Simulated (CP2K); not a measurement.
**AM1 run of C2HF2N (SMILES N#CC(F)F)**

What is the vertical ionisation energy of C2HF2N at AM1? 

Program for the calculation: CP2K 2026.2.

**1. Starting point**

C2HF2N has 6 atoms, charge 0, and is taken as a singlet. SMILES: `N#CC(F)F`. Geometry: relaxed at GFN2-xTB.

Bond lengths: N1–C2 1.139 Å, C2–C3 1.466 Å, C3–F4 1.350 Å, C3–F5 1.350 Å, C3–H6 1.105 Å. Angles: N1–C2–C3 179.3°, C2–C3–F4 110.7°, C2–C3–F5 110.8°, F4–C3–F5 107.4°, C2–C3–H6 110.8°, F4–C3–H6 108.5°, F5–C3–H6 108.5°.

**2. Energy and gradient at AM1**

Contents of gas.inp:

```
&FORCE_EVAL
 METHOD Quickstep
 &DFT
  CHARGE 0
  MULTIPLICITY 1
  ! Quickstep
  &QS
   METHOD AM1
   EPS_DEFAULT 1.0E-10
   &SE
    &COULOMB
     CUTOFF [angstrom] 50
     RC_RANGE [angstrom] 0
    &END COULOMB
    &EXCHANGE
     CUTOFF [angstrom] 50
     RC_RANGE [angstrom] 0
    &END EXCHANGE
   &END SE
  &END QS
  ! isolated system
  &POISSON
   PERIODIC NONE
   POISSON_SOLVER ANALYTIC
  &END POISSON
  &SCF
   SCF_GUESS ATOMIC
   EPS_SCF 1.0E-07
   MAX_SCF 150
   ADDED_MOS 8
   &DIAGONALIZATION
    ALGORITHM STANDARD
   &END DIAGONALIZATION
   &MIXING
    METHOD DIRECT_P_MIXING
    ALPHA 0.4
   &END MIXING
  &END SCF
  ! extra output
  &PRINT
   &MOMENTS
    PERIODIC F
    REFERENCE COM
    MAX_MOMENT 1
   &END MOMENTS
   &MO ON
    ENERGIES T
    OCCUPATION_NUMBERS T
    NDIGITS 6
    &EACH
     QS_SCF 0
    &END EACH
    ADD_LAST NUMERIC
   &END MO
   &HIRSHFELD OFF
   &END HIRSHFELD
  &END PRINT
 &END DFT
 &SUBSYS
  &CELL
   ABC [angstrom] 18.6 18.8 17.8
   PERIODIC NONE
  &END CELL
  &COORD
   N     10.576825     7.983260     9.612660
   C      9.980735     8.904220     9.304540
   C      9.213425    10.094750     8.924890
   F      8.023175     9.745950     8.390910
   F      9.876315    10.816740     7.996390
   H      9.027335    10.739080     9.803610
  &END COORD
 &END SUBSYS
 ! extra output
 &PRINT
  &FORCES ON
  &END FORCES
 &END PRINT
&END FORCE_EVAL

&GLOBAL
 PROJECT_NAME gas
 RUN_TYPE ENERGY_FORCE
 PRINT_LEVEL MEDIUM
&END GLOBAL
```

Started as:

```console
$ OMP_NUM_THREADS=1 cp2k.psmp -i gas.inp -o gas.out
```

Log, shortened:

```text
CP2K| version string:                                       CP2K version 2026.2
[...]
 GLOBAL| Method name                                                        CP2K
[...]
 GLOBAL| Run type                                                   ENERGY_FORCE
[...]
 *** WARNING in qs_environment.F:2210 :: More added MOs requested than     ***
 *** available. The full set of unoccupied MOs will be used. Use           ***
 *** 'ADDED_MOS -1' to always use all available MOs and to get rid of this ***
[...]
                             - Atoms:                                          6
[...]
                             - Spherical basis functions:                     21
[...]
 Number of electrons:                                                         28
[...]
     1 P_Mix/Diag. 0.40E+00    0.0     0.80379022       -47.1232574452 -4.71E+01
[...]
    17 DIIS/Diag.  0.46E-07    0.0     0.00000007       -53.1604890257 -7.60E-13
  *** SCF run converged in    17 steps ***
  Core-core repulsion energy [eV]:                           2010.10035317409483
  Core Hamiltonian energy [eV]:                             -2380.50438691479076
  Two-electron integral energy [eV]:                        -2152.33287828011998
  Electronic energy [eV]:                                   -3456.67082605485075
  Total energy [eV]:                                        -1446.57047288075591
  Atomic reference energy [eV]:                              1443.63570187192545
  Heat of formation [kcal/mol]:                               -67.67743258687214
[...]
 SE_DIPOLE| Moment [Debye]          0.60111084      -1.44022239      -1.06897839
 SE_DIPOLE| Derivative [a.u.]       0.00000000       0.00000000       0.00000000
 ENERGY| Total FORCE_EVAL ( QS ) energy [hartree]            -53.160489025706802
 FORCES| Atomic forces [hartree/bohr]
 FORCES|   Atom     x               y               z               |f|
 FORCES|      1  3.26514026E-02 -5.04213770E-02  1.69145739E-02   6.24061869E-02
 FORCES|      2 -1.83709982E-02  3.05300142E-02 -4.43687110E-03   3.59062831E-02
 FORCES|      3  9.30012188E-03 -8.38514374E-03  2.25793787E-02   2.58192030E-02
 FORCES|      4 -3.31679810E-02 -3.88293747E-03 -2.43081293E-02   4.13046888E-02
 FORCES|      5  1.08240980E-02  2.14334743E-02 -3.36092752E-02   4.13054270E-02
 FORCES|      6 -1.23664342E-03  1.07259696E-02  2.28603230E-02   2.52818132E-02
 FORCES| Sum    -4.99600361E-16 -1.11022302E-16 -9.99200722E-16
 FORCES| Total atomic force                                       1.12264356E-15
[...]
```

Wall time 0.93 s (1 thread of AMD EPYC 7B13 (Zen 3), shared host); peak memory 0.18 GiB.

**3. The doublet cation at the same level**

Contents of mol.inp:

```
&GLOBAL
  PROJECT mol
  RUN_TYPE ENERGY_FORCE
  PRINT_LEVEL MEDIUM
&END GLOBAL

&FORCE_EVAL
  METHOD Quickstep
  &DFT
    CHARGE 1
    MULTIPLICITY 2
    UKS T
    &QS
      METHOD AM1
      EPS_DEFAULT 1.0E-10
      &SE
        &COULOMB
          CUTOFF [angstrom] 50
          RC_RANGE [angstrom] 0
        &END COULOMB
        &EXCHANGE
          CUTOFF [angstrom] 50
          RC_RANGE [angstrom] 0
        &END EXCHANGE
      &END SE
    &END QS
    &POISSON
      PERIODIC NONE
      POISSON_SOLVER ANALYTIC
    &END POISSON
    &SCF
      SCF_GUESS ATOMIC
      EPS_SCF 1.0E-07
      MAX_SCF 100
      ADDED_MOS 2
      &DIAGONALIZATION
        ALGORITHM STANDARD
      &END DIAGONALIZATION
      &MIXING
        METHOD DIRECT_P_MIXING
        ALPHA 0.4
      &END MIXING
    &END SCF
    &PRINT
      &MOMENTS
        PERIODIC F
        REFERENCE COM
        MAX_MOMENT 1
      &END MOMENTS
      &MO ON
        ENERGIES T
        OCCUPATION_NUMBERS T
        NDIGITS 6
        &EACH
          QS_SCF 0
        &END EACH
        ADD_LAST NUMERIC
      &END MO
      &HIRSHFELD OFF
      &END HIRSHFELD
    &END PRINT
  &END DFT
  &SUBSYS
    &CELL
      ABC 18.6 18.8 17.8
      PERIODIC NONE
    &END CELL
    &COORD
      N     10.576825     7.983260     9.612660
      C      9.980735     8.904220     9.304540
      C      9.213425    10.094750     8.924890
      F      8.023175     9.745950     8.390910
      F      9.876315    10.816740     7.996390
      H      9.027335    10.739080     9.803610
    &END COORD
  &END SUBSYS
  &PRINT
    &FORCES ON
    &END FORCES
  &END PRINT
&END FORCE_EVAL
```

Started as:

```console
$ OMP_NUM_THREADS=1 cp2k.psmp -i mol.inp > mol.out 2>&1
```

Log, shortened:

```text
CP2K| version string:                                       CP2K version 2026.2
[...]
 GLOBAL| Method name                                                        CP2K
[...]
 GLOBAL| Run type                                                   ENERGY_FORCE
[...]
                             - Atoms:                                          6
[...]
                             - Spherical basis functions:                     21
[...]
 Number of electrons:                                                         14
[...]
     1 P_Mix/Diag. 0.40E+00    0.0     0.41507534       -46.4737869946 -4.65E+01
[...]
    33 DIIS/Diag.  0.18E-06    0.0     0.00000009       -52.6928270609 -4.97E-13
  *** SCF run converged in    33 steps ***
  Core-core repulsion energy [eV]:                           2010.10035317409483
  Core Hamiltonian energy [eV]:                             -2314.46530529265056
  Two-electron integral energy [eV]:                        -2258.95958304816349
  Electronic energy [eV]:                                   -3443.94509681673253
  Total energy [eV]:                                        -1433.84474364263747
  Atomic reference energy [eV]:                              1443.63570187192545
  Heat of formation [kcal/mol]:                               225.78487845551390
[...]
 SE_DIPOLE| Moment [Debye]          0.91369023      -2.41541657      -2.26702404
 SE_DIPOLE| Derivative [a.u.]       0.00000000       0.00000000       0.00000000
 ENERGY| Total FORCE_EVAL ( QS ) energy [hartree]            -52.692827060949654
 FORCES| Atomic forces [hartree/bohr]
 FORCES|   Atom     x               y               z               |f|
 FORCES|      1  3.27129838E-02 -5.22573349E-02  1.21415318E-02   6.28361772E-02
 FORCES|      2 -1.89626896E-02  3.94210505E-02  1.71497246E-02   4.69863371E-02
 FORCES|      3  1.14206621E-02 -4.67846290E-02 -7.23136265E-02   8.68820673E-02
 FORCES|      4 -1.22227913E-02  1.26521150E-02 -2.91847254E-03   1.78322776E-02
 FORCES|      5 -5.86065659E-03  1.62158002E-02 -4.23710224E-03   1.77553515E-02
 FORCES|      6 -7.08750838E-03  3.07529983E-02  5.01779449E-02   5.92773636E-02
 FORCES| Sum     9.29811783E-16  1.33226763E-15  1.66533454E-16
 FORCES| Total atomic force                                       1.63316269E-15
[...]
```

Run time: 0.99 s. Hardware: 1 thread of AMD EPYC 7B13 (Zen 3), shared host; peak memory 0.18 GiB.

**4. Results**

At AM1:

```
                                                 quantity           value
                             singlet C2HF2N: total energy    -53.16049 Eh
                            singlet C2HF2N: dipole moment          1.89 D
                              singlet C2HF2N: HOMO energy       -12.94 eV
                              singlet C2HF2N: LUMO energy         0.98 eV
                            singlet C2HF2N: HOMO–LUMO gap        13.93 eV
singlet C2HF2N: heat of formation at this unrelaxed shape  -67.7 kcal/mol
                 singlet C2HF2N: largest force on an atom      3.209 eV/Å
                             doublet cation: total energy    -52.69283 Eh
       doublet cation: HOMO energy (highest over α and β)       -20.27 eV
        doublet cation: LUMO energy (lowest over α and β)       -12.46 eV
doublet cation: heat of formation at this unrelaxed shape  225.8 kcal/mol
                 doublet cation: largest force on an atom      4.468 eV/Å
       vertical ionisation energy (to the doublet cation)       12.726 eV
```

What this shows: The vertical ionisation energy comes to 12.73 eV (1228 kJ/mol). The largest force (singlet C2HF2N) is 3.21 eV/Å: the shape isn't a stationary point for this species at this level.
